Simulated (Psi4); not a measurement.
**HF/STO-3G run of C3H6O2 (ethyl formate)**

What is the vertical singlet–triplet gap of C3H6O2 (ethyl formate) at HF/STO-3G? 

The results are computed with Psi4 1.11.

## 1. Starting point

C3H6O2: 11 atoms, total charge 0, spin state singlet. As SMILES, `CCOC=O`. The shape is that of a PBE0-D4/def2-TZVP optimisation.

Bond lengths: C1–C2 1.508 Å, C2–O3 1.438 Å, O3–C4 1.329 Å, C4–O5 1.197 Å, C1–H6 1.092 Å, C1–H7 1.091 Å, C1–H8 1.092 Å, C2–H9 1.091 Å, C2–H10 1.090 Å, C4–H11 1.100 Å. Some angles: C1–C2–O3 111.3°, C2–O3–C4 116.4°, O3–C4–O5 126.3°, C1–C2–H9 111.3°, C1–C2–H10 111.5°, O3–C2–H9 108.7°, O3–C2–H10 104.4°, C2–C1–H6 109.6°, C2–C1–H7 110.8°, C2–C1–H8 110.9°.

## 2. Energy and gradient at HF/STO-3G

Contents of c3h6o2.py:

```python
import psi4

psi4.set_memory(1600000000)
psi4.set_num_threads(1)
psi4.core.set_output_file('c3h6o2.out', False)

geom = psi4.geometry("""
0 1
C     -0.299500    -0.524900     1.232400
C      0.160800     0.664100     0.426200
O     -0.490700     0.711500    -0.855000
C      0.057300    -0.014800    -1.824100
O      1.038300    -0.694200    -1.733000
H      0.156600    -0.494600     2.224600
H     -0.004700    -1.457900     0.750600
H     -1.384300    -0.515300     1.354300
H      1.240500     0.642300     0.270000
H     -0.114700     1.603600     0.905800
H     -0.534200     0.107100    -2.743600
symmetry c1
""")

options = {'basis': 'STO-3G', 'puream': True, 'e_convergence': 1e-09, 'd_convergence': 1e-08, 'scf_type': 'pk'}
psi4.set_options(options)

e, wfn = psi4.gradient("hf", molecule=geom, return_wfn=True)
print('gradient / Eh bohr^-1')
print(e.np.round(6))
print(f'energy = {wfn.energy():.10f} Eh')
```

On the command line:

```bash
$ python c3h6o2.py
```

c3h6o2.out:

```text
gradient() will perform analytic gradient computation.

   => Loading Basis Set <=

    Name: STO-3G
    Role: ORBITAL
    Keyword: BASIS

         ---------------------------------------------------------
                                   SCF
                              RHF Reference
                        1 Threads,   1525 MiB Core
         ---------------------------------------------------------

  ==> Geometry <==

    Molecular point group: c1
    Full point group: C1

    Geometry (in Angstrom), charge = 0, multiplicity = 1:

[... 85 lines left out ...]
                        Total Energy        Delta E     RMS |[F,P]|
[... 4 lines left out ...]
   @RHF iter   3:  -263.37435903581195   -4.39803e-02   1.44365e-03 DIIS/ADIIS
[... 3 lines left out ...]
   @RHF iter   7:  -263.37683625371335   -3.44103e-06   1.11550e-05 DIIS
[... 3 lines left out ...]
   @RHF iter  11:  -263.37683639186542   -2.70575e-11   4.56037e-08 DIIS
[... 26 lines left out ...]
    Final Occupation by Irrep:
[... 11 lines left out ...]
    Two-Electron Energy =                 276.3545043363903346
[... 17 lines left out ...]
 Dipole Z            :         -5.3106041            5.6661711            0.3555669
[... 25 lines left out ...]
  Nuclear repulsion =  181.403757946155991

  ==> Basis Set <==

  Basis Set: STO-3G
    Blend: STO-3G
    Number of shells: 21
    Number of basis functions: 31
    Number of Cartesian functions: 31
    Spherical Harmonics?: true
    Max angular momentum: 1

  ==> DirectJKGrad: Integral-Direct SCF Gradients <==

    Gradient:                    1
    J tasked:                  Yes
    K tasked:                  Yes
    wK tasked:                  No
    Integrals threads:           1
    Schwarz Cutoff:          1E-12

  -Total Gradient:
     Atom            X                  Y                   Z
    ------   -----------------  -----------------  -----------------
       1        0.006560268555     0.023246037392    -0.022470610660
       2       -0.006449739298    -0.015886199278     0.023500538946
       3        0.033701635937    -0.037267395916    -0.037105059530
[... 7 lines of this table left out ...]
      11        0.003297663901    -0.001113094002     0.004604599541

	total time  =          0 seconds =       0.00 minutes
```

Standard output:

```text
gradient / Eh bohr^-1
[[ 0.00656   0.023246 -0.022471]
 [-0.00645  -0.015886  0.023501]
 [ 0.033702 -0.037267 -0.037105]
 [ 0.006822  0.009705  0.04048 ]
 [-0.037689  0.02569  -0.004387]
 [ 0.002604  0.000783  0.00504 ]
 [ 0.001909 -0.003807 -0.00177 ]
 [-0.005291  0.000194  0.001464]
 [-0.003998 -0.000179 -0.004329]
 [-0.001467 -0.001366 -0.005027]
 [ 0.003298 -0.001113  0.004605]]
energy = -263.3768363919 Eh
```

Wall time 2.6 s (1 thread of Intel Xeon Platinum 8488C (Sapphire Rapids), shared host); peak memory 0.18 GiB.

## 3. The triplet: the energy at UHF/STO-3G

Contents of c3h6o2.json:

```json
{
  "schema_name": "qcschema_input",
  "schema_version": 1,
  "molecule": {
    "schema_name": "qcschema_molecule",
    "schema_version": 2,
    "symbols": ["C", "C", "O", "C", "O", "H", "H", "H", "H", "H", "H"],
    "geometry": [-0.56597297, -0.99191724, 2.32889848, 0.30386796, 1.25496712, 0.80540127, -0.92728861, 1.34454014, -1.61571584, 0.10828131, -0.02796795, -3.44704942, 1.96210264, -1.31184788, -3.27489537, 0.29593111, -0.93465854, 4.20388474, -0.00888171, -2.75503172, 1.41842843, -2.61594787, -0.97377587, 2.55925609, 2.34420526, 1.21377109, 0.51022605, -0.21675159, 3.03036481, 1.71171392, -1.0094917, 0.20238967, -5.1846526],
    "molecular_charge": 0,
    "molecular_multiplicity": 3,
    "fix_symmetry": "c1",
    "fix_com": true,
    "fix_orientation": true
  },
  "driver": "energy",
  "model": {
    "method": "scf",
    "basis": "STO-3G"
  },
  "keywords": {
    "reference": "uhf",
    "puream": true,
    "e_convergence": 1e-09,
    "d_convergence": 1e-08,
    "scf_type": "pk",
    "maxiter": 100,
    "scf_properties": ["DIPOLE", "WIBERG_LOWDIN_INDICES", "QUADRUPOLE"]
  }
}
```

On the command line:

```bash
$ psi4 --qcschema c3h6o2.json -n 1 --memory 1600MB
```

stdout:

```text
Psi4 1.11 release

   => Loading Basis Set <=

    Name: STO-3G
    Role: ORBITAL
    Keyword: BASIS

         ---------------------------------------------------------
                                   SCF
                              UHF Reference
                        1 Threads,   1525 MiB Core
         ---------------------------------------------------------

  ==> Geometry <==

    Molecular point group: c1
    Full point group: C1

    Geometry (in Bohr), charge = 0, multiplicity = 3:

[... 88 lines left out ...]
   @UHF iter   1:  -263.05481712301969   -3.16853e+00   1.23313e-02 DIIS/ADIIS
[... 5 lines left out ...]
   @UHF iter   7:  -263.24793028436920   -1.06683e-03   3.50305e-04 DIIS/ADIIS
[... 5 lines left out ...]
   @UHF iter  13:  -263.25109435326823   -3.38106e-06   1.73895e-05 DIIS
[... 5 lines left out ...]
   @UHF iter  19:  -263.25109509217157   -7.77050e-11   9.20910e-08 DIIS
[... 8 lines left out ...]
   @S^2 Expected:                2.000000000E+00
[... 52 lines left out ...]
    Nuclear Repulsion Energy =            181.4037579716799939
[... 28 lines left out ...]
 Dipole Z            :         36.0579507          -35.7825311            0.2754196
[... 92 lines left out ...]
    1     0.49323485299663     0.49396552792930     0.49402932513498     0.00005484431975     0.00002817705048
    2     0.00064317105531     0.00011258611451     0.00015337920446     0.48860251260036     0.48913507027674
    3     0.00440508365314     0.00064777026551     0.00078675831007     0.00528887794239     0.00237008954869
[... 7 lines of this table left out ...]
   11     0.00003845770516     0.00000314168371     0.00000975538907     0.00001474392361     0.00004966475300

                11

    1     0.00002787654188
    2     0.00455839213659
    3     0.00477867494847
    4     0.47111316437195
    5     0.01759883121097
    6     0.00003845770516
    7     0.00000314168371
    8     0.00000975538907
    9     0.00001474392361
   10     0.00004966475300
   11     0.00000000000000

  Atomic Valences:

 #  #
 Irrep: 1
      1:    3.995004184491766
      2:    3.964619318518972
      3:    2.201360662484718
      4:    3.342195781406809
      5:    1.412358278309983
      6:    0.998715534991210
      7:    0.998790910024693
      8:    0.998509454695911
      9:    0.999333395336619
     10:    0.998669937283160
     11:    0.997445691492852

	total time  =          1 seconds =       0.02 minutes

    Psi4 run time: 0:00:01.06
```

The result, in JSON:

```text
{
 "driver": "energy",
 "model": {
  "method": "scf",
  "basis": "STO-3G"
 },
 "success": true,
 "return_result": -263.25109509220647,
 "properties": {
  "calcinfo_nbasis": 31,
  "calcinfo_nmo": 31,
  "calcinfo_nalpha": 21,
  "calcinfo_nbeta": 19,
  "calcinfo_natom": 11,
  "nuclear_repulsion_energy": 181.40375797168,
  "return_energy": -263.25109509220647,
  "scf_one_electron_energy": -720.8863045087899,
  "scf_two_electron_energy": 276.2314514449034,
  "scf_dipole_moment": [0.11214043573108068, -0.04773005611464165, 0.2754196416957626],
  "scf_total_energy": -263.25109509220647,
  "scf_iterations": 22
 }
}
```

Run time: 2.3 s. Hardware: 1 thread of Intel Xeon Platinum 8488C (Sapphire Rapids), shared host; peak memory 0.18 GiB.

## 4. What came out

Level: HF/STO-3G.

| quantity | value |
| --- | --- |
| singlet: total energy | -263.37684 Eh |
| singlet: dipole moment | 1.23 D |
| singlet: HOMO energy | -9.20 eV |
| singlet: LUMO energy | 8.66 eV |
| singlet: HOMO–LUMO gap | 17.86 eV |
| singlet: largest force on an atom | 3.212 eV/Å |
| triplet: total energy | -263.25110 Eh |
| triplet: dipole moment | 0.77 D |
| triplet: HOMO energy (highest over α and β) | -4.51 eV |
| triplet: LUMO energy (lowest over α and β) | 6.31 eV |
| triplet: ⟨S²⟩ | 2.004 |
| vertical energy of the triplet above the singlet | 3.422 eV |

What this shows: At this shape the triplet lies 3.42 eV (79 kcal/mol) above the singlet. The largest force (singlet) is 3.21 eV/Å: the shape isn't a stationary point for this species at this level.
